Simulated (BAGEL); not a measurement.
# C5H2O (SMILES C#CC#CC=O): HF/6-31G(d) (density fitting with qzvpp-jkfit, spherical functions)

Aim: the vertical ionisation energy of C5H2O at HF/6-31G* (density fitting with qzvpp-jkfit, spherical functions), from 2 runs. 

Program for the calculation: BAGEL 1.2.2.

5 further runs of the same task are left out: 3 that didn't finish, 2 set aside as unsound or not needed. Runs told in other sessions of the task aren't counted.

### 1 The molecule

The species is C5H2O (8 atoms), meant as a singlet with charge 0. As SMILES, `C#CC#CC=O`. The shape is that of a GFN2-xTB optimisation.

Bond lengths: C1–C2 1.206 Å, C2–C3 1.354 Å, C3–C4 1.214 Å, C4–C5 1.421 Å, C5–O6 1.203 Å, C1–H7 1.049 Å, C5–H8 1.110 Å. Angles: C1–C2–C3 179.1°, C2–C3–C4 179.5°, C3–C4–C5 179.2°, C4–C5–O6 125.6°, C2–C1–H7 178.5°, C4–C5–H8 112.5°, O6–C5–H8 122.0°.

### 2 The energy at HF/6-31G(d) (density fitting with qzvpp-jkfit, spherical functions)

File input.json:

```json
{ "bagel" : [

{
  "title" : "molecule",
  "basis" : "6-31gs.json",
  "df_basis" : "qzvpp-jkfit",
  "angstrom" : true,
  "geometry" : [
    { "atom" : "C", "xyz" : [       2.766170,      -0.863050,      -0.108840 ] },
    { "atom" : "C", "xyz" : [       1.615310,      -0.503820,      -0.083470 ] },
    { "atom" : "C", "xyz" : [       0.323840,      -0.100020,      -0.034290 ] },
    { "atom" : "C", "xyz" : [      -0.832400,       0.264950,       0.019120 ] },
    { "atom" : "C", "xyz" : [      -2.188860,       0.680720,       0.098600 ] },
    { "atom" : "O", "xyz" : [      -2.969760,       0.360490,       0.956450 ] },
    { "atom" : "H", "xyz" : [       3.761180,      -1.194510,      -0.112950 ] },
    { "atom" : "H", "xyz" : [      -2.475480,       1.355240,      -0.734610 ] }
  ]
},

{ "title" : "hf" },

{ "title" : "print", "file" : "orbitals.molden", "orbitals" : true }

]}
```

The basis set 6-31G* is read from a file made from the Basis Set Exchange's data (not shown).

Run with:

```bash
$ BAGEL_NUM_THREADS=1 BAGEL input.json > input.out
```

The log of the run:

```text
* using 1 threads per process

  ===============================================================
  ===============================================================

  *** Geometry ***

  { "atom" : "C", "xyz" : [      5.227304,     -1.630928,     -0.205678 ] },
  { "atom" : "C", "xyz" : [      3.052494,     -0.952082,     -0.157735 ] },
  { "atom" : "C", "xyz" : [      0.611969,     -0.189010,     -0.064799 ] },
  { "atom" : "C", "xyz" : [     -1.573008,      0.500683,      0.036132 ] },
  { "atom" : "C", "xyz" : [     -4.136346,      1.286374,      0.186327 ] },
  { "atom" : "O", "xyz" : [     -5.612033,      0.681227,      1.807429 ] },
  { "atom" : "H", "xyz" : [      7.107600,     -2.257297,     -0.213445 ] },
  { "atom" : "H", "xyz" : [     -4.677979,      2.561032,     -1.388212 ] },

  Number of auxiliary basis functions:      488

  Since a DF basis is specified, we compute 2- and 3-index integrals:
    o Being stored without compression. Storage requirement is 0.030 GB

  Number of basis functions:       88
  Number of electrons      :       40

    * METHOD: MOLECULE                             0.25

  *** RHF ***

  === Nuclear Repulsion ===
   159.2918693866

      * DIIS with orbital gradients will be used.

  === RHF iteration (6-31gs.json) ===
      0       -264.99286667          0.01901994           0.06
      1       -265.10759856          0.01469125           0.06
      2       -265.20990099          0.00247329           0.06
      3       -265.21414579          0.00079133           0.06
      4       -265.21458471          0.00030697           0.06
      5       -265.21468137          0.00013283           0.06
      6       -265.21470925          0.00007864           0.06
      7       -265.21471723          0.00003348           0.06
      8       -265.21471884          0.00001574           0.06
      9       -265.21471935          0.00001128           0.06
     10       -265.21471967          0.00000740           0.06
     11       -265.21471979          0.00000382           0.07
     12       -265.21471983          0.00000249           0.06
     13       -265.21471984          0.00000147           0.06
     14       -265.21471984          0.00000068           0.06
     15       -265.21471984          0.00000037           0.06
     16       -265.21471984          0.00000024           0.06
     17       -265.21471984          0.00000015           0.06
     18       -265.21471984          0.00000009           0.07
     19       -265.21471984          0.00000007           0.08
     20       -265.21471984          0.00000004           0.06
     21       -265.21471984          0.00000003           0.06
     22       -265.21471984          0.00000002           0.06
     23       -265.21471984          0.00000001           0.07
     24       -265.21471984          0.00000001           0.09
    * SCF iteration converged.

    * Permanent dipole moment:
           (   -1.213124,    -0.107099,     0.757435) a.u.

    * METHOD: HF                                   1.70

    * METHOD: PRINT                                0.02

  ===============================================================
```

Wall time 2.1 s (1 thread of Intel Xeon at 2.60GHz (Ice Lake), shared host); peak memory 0.12 GiB.

### 3 The doublet cation

File hf.json:

```json
{ "bagel": [

{
  "title": "molecule",
  "basis": "6-31gs.json",
  "df_basis": "qzvpp-jkfit",
  "angstrom": true,
  "geometry": [
    { "atom": "C", "xyz": [       2.766170,      -0.863050,      -0.108840 ] },
    { "atom": "C", "xyz": [       1.615310,      -0.503820,      -0.083470 ] },
    { "atom": "C", "xyz": [       0.323840,      -0.100020,      -0.034290 ] },
    { "atom": "C", "xyz": [      -0.832400,       0.264950,       0.019120 ] },
    { "atom": "C", "xyz": [      -2.188860,       0.680720,       0.098600 ] },
    { "atom": "O", "xyz": [      -2.969760,       0.360490,       0.956450 ] },
    { "atom": "H", "xyz": [       3.761180,      -1.194510,      -0.112950 ] },
    { "atom": "H", "xyz": [      -2.475480,       1.355240,      -0.734610 ] }
  ]
},

{ "title": "rohf", "charge": 1, "nopen": 1 },

{ "title": "print", "file": "orbitals.molden", "orbitals": true }

]}
```

The basis set 6-31G* is read from a file made from the Basis Set Exchange's data (not shown).

Run with:

```bash
$ BAGEL_NUM_THREADS=1 BAGEL hf.json > hf.out
```

The log of the run:

```text
* using 1 threads per process

  ===============================================================
  ===============================================================

  *** Geometry ***

  { "atom" : "C", "xyz" : [      5.227304,     -1.630928,     -0.205678 ] },
  { "atom" : "C", "xyz" : [      3.052494,     -0.952082,     -0.157735 ] },
  { "atom" : "C", "xyz" : [      0.611969,     -0.189010,     -0.064799 ] },
  { "atom" : "C", "xyz" : [     -1.573008,      0.500683,      0.036132 ] },
  { "atom" : "C", "xyz" : [     -4.136346,      1.286374,      0.186327 ] },
  { "atom" : "O", "xyz" : [     -5.612033,      0.681227,      1.807429 ] },
  { "atom" : "H", "xyz" : [      7.107600,     -2.257297,     -0.213445 ] },
  { "atom" : "H", "xyz" : [     -4.677979,      2.561032,     -1.388212 ] },

  Number of auxiliary basis functions:      488

  Since a DF basis is specified, we compute 2- and 3-index integrals:
    o Being stored without compression. Storage requirement is 0.030 GB

  Number of basis functions:       88
  Number of electrons      :       40

    * METHOD: MOLECULE                             0.26

  *** Open-shell HF ***

  === Nuclear Repulsion ===
   159.2918693866

      * DIIS with orbital gradients will be used.

  === ROHF iteration (6-31gs.json) ===
      0       -264.61213142          0.04066717           0.12
      1       -264.70885980          0.03547673           0.12
      2       -264.75461896          0.03001604           0.12
      3       -264.86704598          0.00233926           0.12
      4       -264.86849080          0.00139489           0.12
      5       -264.86893112          0.00046031           0.12
      6       -264.86903476          0.00020418           0.12
      7       -264.86905486          0.00010844           0.12
      8       -264.86905942          0.00005722           0.12
      9       -264.86906111          0.00005524           0.12
[... 46 lines of this table left out ...]
     56       -264.86903953          0.00000002           0.12
     57       -264.86903953          0.00000002           0.12
     58       -264.86903953          0.00000001           0.12
     59       -264.86903953          0.00000001           0.12
    * SCF iteration converged.

    * S^2 (ROHF) is 0.7500

    * Permanent dipole moment:
           (   -2.871891,     0.269083,     1.032981) a.u.

    * METHOD: ROHF                                 7.47

    * METHOD: PRINT                                0.01

  ===============================================================
```

It took 8.1 s on 1 thread of Intel Xeon at 2.60GHz (Ice Lake), shared host; peak memory 0.12 GiB.

### 4 Summary of results

Level: HF/6-31G* (density fitting with qzvpp-jkfit, spherical functions).

```
                                          quantity          value
                       singlet C5H2O: total energy  -265.21472 Eh
                      singlet C5H2O: dipole moment         3.65 D
                        singlet C5H2O: HOMO energy      -10.29 eV
                        singlet C5H2O: LUMO energy        1.41 eV
                      singlet C5H2O: HOMO–LUMO gap       11.71 eV
                      doublet cation: total energy  -264.86904 Eh
                              doublet cation: ⟨S²⟩          0.750
vertical ionisation energy (to the doublet cation)       9.406 eV
```

Removing an electron at fixed nuclei costs 9.41 eV (908 kJ/mol). The negative HOMO energy of the first species, 10.29 eV, lies 0.89 eV above that difference.
